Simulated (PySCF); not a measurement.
Species: N-ethylacetamide, C4H9NO.
Numbering: `[CH3:1][CH2:2][NH:3][C:4]([CH3:5])=[O:6]` (hydrogens: H7, H8, H9 on C1; H10, H11 on C2; H12 on N3; H13, H14, H15 on C5)

The same species was optimised twice, with GFN2-xTB and with PBE0-D3(BJ)/def2-SVP (PySCF), and the same property calculations (PySCF, gas phase) were run on both structures.

```json
{"coordinate": "N3–C4 (Å)", "GFN2-xTB": "1.354", "PBE0-D3(BJ)/def2-SVP": "1.363", "change": "+0.009"}
{"coordinate": "C1–C2 (Å)", "GFN2-xTB": "1.525", "PBE0-D3(BJ)/def2-SVP": "1.521", "change": "-0.004"}
{"coordinate": "C4=O6 (Å)", "GFN2-xTB": "1.211", "PBE0-D3(BJ)/def2-SVP": "1.215", "change": "+0.004"}
{"coordinate": "C4–C5 (Å)", "GFN2-xTB": "1.516", "PBE0-D3(BJ)/def2-SVP": "1.513", "change": "-0.003"}
{"coordinate": "C2–N3 (Å)", "GFN2-xTB": "1.445", "PBE0-D3(BJ)/def2-SVP": "1.443", "change": "-0.002"}
{"coordinate": "N3–C4–C5 (°)", "GFN2-xTB": "113.3", "PBE0-D3(BJ)/def2-SVP": "115.1", "change": "+1.8"}
{"coordinate": "C1–C2–N3 (°)", "GFN2-xTB": "111.7", "PBE0-D3(BJ)/def2-SVP": "113.4", "change": "+1.7"}
{"coordinate": "C5–C4–O6 (°)", "GFN2-xTB": "123.7", "PBE0-D3(BJ)/def2-SVP": "122.2", "change": "-1.5"}
{"coordinate": "C2–N3–C4 (°)", "GFN2-xTB": "123.1", "PBE0-D3(BJ)/def2-SVP": "122.0", "change": "-1.1"}
{"coordinate": "N3–C4–O6 (°)", "GFN2-xTB": "123.0", "PBE0-D3(BJ)/def2-SVP": "122.7", "change": "-0.3"}
{"coordinate": "C1–C2–N3–C4 (°)", "GFN2-xTB": "113", "PBE0-D3(BJ)/def2-SVP": "99", "change": "-14"}
{"coordinate": "C2–N3–C4–C5 (°)", "GFN2-xTB": "-177", "PBE0-D3(BJ)/def2-SVP": "-175", "change": "+2"}
```

Rotational constants: A = 7520, B = 2072, C = 1814 MHz (GFN2-xTB) against A = 7396, B = 2100, C = 1873 MHz (PBE0-D3(BJ)/def2-SVP). Point groups within 0.08 Å: C1 and C1. Atoms that the bonding makes alike are paired by their places after alignment.

On the GFN2-xTB structure: HOMO (eV) -7.20 [PBE0/pcSseg-1]; LUMO (eV) 0.95 [PBE0/pcSseg-1]; dipole (D) 3.82 [PBE0/pcSseg-1]; GIAO shielding of C1 (ppm) 167.8 [PBE0/pcSseg-1]; GIAO shielding of C2 (ppm) 151.3 [PBE0/pcSseg-1]; GIAO shielding of N3 (ppm) 128.9 [PBE0/pcSseg-1]; GIAO shielding of C4 (ppm) 19.0 [PBE0/pcSseg-1]; GIAO shielding of C5 (ppm) 162.6 [PBE0/pcSseg-1]; GIAO shielding of O6 (ppm) -81.7 [PBE0/pcSseg-1].

What do these properties become on the PBE0-D3(BJ)/def2-SVP structure?

| property | level | on GFN2-xTB | on PBE0-D3(BJ)/def2-SVP | change |
| --- | --- | --- | --- | --- |
| HOMO (eV) | PBE0/pcSseg-1 | -7.20 | -7.18 | +0.02 |
| LUMO (eV) | PBE0/pcSseg-1 | 0.95 | 0.88 | -0.07 |
| dipole (D) | PBE0/pcSseg-1 | 3.82 | 3.71 | -0.11 |
| energy, GFN2-xTB geometry as zero (kcal/mol) | PBE0/pcSseg-1 | 0.0 | -0.7 | -0.7 |
| GIAO shielding of C1 (ppm) | PBE0/pcSseg-1 | 167.8 | 166.4 | -1.4 |
| GIAO shielding of C2 (ppm) | PBE0/pcSseg-1 | 151.3 | 150.3 | -1.0 |
| GIAO shielding of N3 (ppm) | PBE0/pcSseg-1 | 128.9 | 125.4 | -3.5 |
| GIAO shielding of C4 (ppm) | PBE0/pcSseg-1 | 19.0 | 16.6 | -2.4 |
| GIAO shielding of C5 (ppm) | PBE0/pcSseg-1 | 162.6 | 160.6 | -2.0 |
| GIAO shielding of O6 (ppm) | PBE0/pcSseg-1 | -81.7 | -78.8 | +2.9 |

The heavy atoms differ by 0.101 Å rms after alignment (one structure mirrored). Among the bonds compared N3–C4 changes most (+0.009 Å). Changes are differences of the printed values. Neither structure is proved a minimum here.

Shape of the structure used: `[CH3:1][CH2:2][NH:3][C:4]([CH3:5])=[O:6]`: C1–C2–N3–C4 99°, C2–N3–C4–C5 -175°.

Wall time of the runs with 15 atoms in the input: PBE0/pcSseg-1 NMR shielding (2 runs), 14 to 21 s each; PBE0-D3(BJ)/def2-SVP geometry optimisation, 95 s. They ran on one thread (processor not recorded). The times give a sense of scale, and aren't a controlled comparison.
